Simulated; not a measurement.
Geometry (Å), basis aug-cc-pVDZ:
```xyz
4

O     -1.05073    -0.47616    -0.00736
C     -0.07563     0.30382     0.00787
O      1.15137     0.07189    -0.00312
H     -0.35130     1.41127     0.03658
```

Output of a run of the program:

```
Functional definition: HF
integrals: 0.06 GiB planned
761 factors; integrals over basis functions are off by at most 6.0e-4 eV
mean field: 0.16 GiB planned
mean field evaluation 1: about -5120.0909 eV, gradient 2.9e1 eV
mean field evaluation 2: about -5120.0923 eV, gradient 2.9e1 eV
mean field evaluation 4: about -5121.9718 eV, gradient 3.0e0 eV
mean field evaluation 8: about -5121.9987 eV, gradient 2.9e-4 eV
mean field evaluation 16: about -5121.9962 eV, gradient 1.6e-1 eV
mean field -5121.99868561 eV, -188.2299798809 hartree, gradient 8.0e-7 eV, S^2 0.000000; 0 other end points of the search recorded, 0 dependent functions left out
3 core orbitals not correlated
reference -5121.99868561 eV, -188.2299798809 hartree; 9, 9 occupied and 66, 66 virtual orbitals, 761 factors
densities: 0.29 GiB planned
second order -14.76063485 eV of doubles, -0.00000000 eV of singles
coupled cluster: 0.22 GiB planned
cycle   1  -14.28743075 eV  change    4.7e-1 eV  update   1.2e-1
cycle   2  -14.74284964 eV  change   -4.6e-1 eV  update   4.0e-2
cycle   3  -14.86018735 eV  change   -1.2e-1 eV  update   2.2e-2
cycle   4  -14.85528660 eV  change    4.9e-3 eV  update   6.6e-3
cycle   5  -14.84757454 eV  change    7.7e-3 eV  update   3.5e-3
cycle   6  -14.84863708 eV  change   -1.1e-3 eV  update   1.3e-3
cycle   7  -14.84903424 eV  change   -4.0e-4 eV  update   5.5e-4
cycle   8  -14.84879867 eV  change    2.4e-4 eV  update   2.5e-4
cycle   9  -14.84873915 eV  change    6.0e-5 eV  update   8.9e-5
cycle  10  -14.84883602 eV  change   -9.7e-5 eV  update   4.0e-5
cycle  11  -14.84878771 eV  change    4.8e-5 eV  update   1.8e-5
cycle  12  -14.84878324 eV  change    4.5e-6 eV  update   6.8e-6
perturbative correction -0.58283957 eV, -0.0214189591 hartree
the calculation of the forces begins
Total energy: -5137.43030843 eV, -188.7970815594 hartree
Atom 0 at    -1.050732    -0.476164    -0.007356 Å, force    -1.097440    -0.888202    -0.017399 eV/Å
Atom 1 at    -0.075630     0.303825     0.007874 Å, force    -0.253861     1.019826     0.026431 eV/Å
Atom 2 at     1.151367     0.071886    -0.003122 Å, force     1.385792    -0.270186    -0.012624 eV/Å
Atom 3 at    -0.351302     1.411272     0.036577 Å, force    -0.034492     0.138562     0.003591 eV/Å
Dipole moment:    -0.070068     0.281480     0.007295 e Å
```

Question: Write an input that produces this run.

Answer: This is not unique; one that fits is 
Input:
```yaml
crystal:
  periodic: [false, false, false]
  atoms:
    - {symbol: O, position_ang: [-1.05073224, -0.47616366, -0.00735618]}
    - {symbol: C, position_ang: [-0.07562986, 0.30382496, 0.00787443]}
    - {symbol: O, position_ang: [1.15136738, 0.07188593, -0.00312174]}
    - {symbol: H, position_ang: [-0.35130198, 1.41127208, 0.03657684]}
basis:
  gaussian:
    orbitals: aug-cc-pVDZ
total_charge: -1
magnetization: {spin_polarized: false}
correlation: {method: ccsd_t, electrons: outside_noble_gas}
output: {forces: true}
```
